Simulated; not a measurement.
in.yaml

```yaml
crystal:
  periodic: [false, false, false]
  atoms:
    - {symbol: W, position_ang: [0.000000, 0.000000, 0.000000]}
    - {symbol: O, position_ang: [0.000000, 0.000000, 1.994600]}
basis:
  gaussian: {orbitals: def2-SVP}
magnetization: {spin_polarized: false, initial_magnetization: 4}
hamiltonian: {xc: hf}
output: {forces: true, orbitals: {seedname: orbitals}}
```

```sh
$ dft run in.yaml --threads 1 --pin off --events-out ev --progress --plain --max-ram 2393MiB
```

The program prints:

```
443 factors; integrals over basis functions are off by at most 1.0e-3 eV
mean field evaluation 1: about -3830.2715 eV, gradient 5.3e1 eV
mean field evaluation 2: about -3830.3499 eV, gradient 5.3e1 eV
mean field evaluation 4: about -3835.3950 eV, gradient 3.3e1 eV
mean field evaluation 8: about -3838.5440 eV, gradient 4.7e-1 eV
mean field evaluation 16: about -3838.5677 eV, gradient 3.7e-5 eV
mean field evaluation 32: about -3834.0675 eV, gradient 3.4e1 eV
mean field evaluation 64: about -3838.0839 eV, gradient 1.6e0 eV
mean field evaluation 96: about -3836.6749 eV, gradient 1.5e1 eV
mean field evaluation 128: about -3837.1546 eV, gradient 5.2e0 eV
mean field evaluation 160: about -3833.5967 eV, gradient 1.2e1 eV
mean field evaluation 192: about -3838.5032 eV, gradient 1.7e0 eV
mean field evaluation 224: about -3837.4181 eV, gradient 6.2e0 eV
mean field evaluation 256: about -3836.8820 eV, gradient 1.1e0 eV
mean field evaluation 288: about -3836.0320 eV, gradient 2.0e1 eV
mean field evaluation 320: about -3837.8693 eV, gradient 4.8e-1 eV
mean field evaluation 352: about -3836.5836 eV, gradient 9.7e0 eV
mean field evaluation 384: about -3837.8737 eV, gradient 3.0e-5 eV
mean field evaluation 416: about -3803.6814 eV, gradient 6.3e1 eV
mean field evaluation 448: about -3837.5932 eV, gradient 1.4e-4 eV
mean field -3838.56774781 eV, -141.0647628575 hartree, gradient 3.7e-5 eV, S^2 6.000000; 9 other end points of the search recorded, 0 dependent functions left out
the calculation of the forces begins
reference -3838.56774781 eV, -141.0647628575 hartree; 13, 9 occupied and 33, 37 virtual orbitals, 443 factors
Total energy: -3838.56774781 eV, -141.0647628575 hartree
Atom 0 at     0.000000     0.000000     0.000000 Å, force     0.000000    -0.000000     8.540585 eV/Å
Atom 1 at     0.000000     0.000000     1.994600 Å, force    -0.000000     0.000000    -8.540585 eV/Å
Dipole moment:     0.000000     0.000000    -1.573439 e Å
```

Forces (eV/Å):
```
W    0.000  0.000  8.541
O    0.000  0.000 -8.541
```

Ran on 1 thread of Arm Neoverse V1, shared host: 2.3 s wall, 0.15 GiB peak host memory.
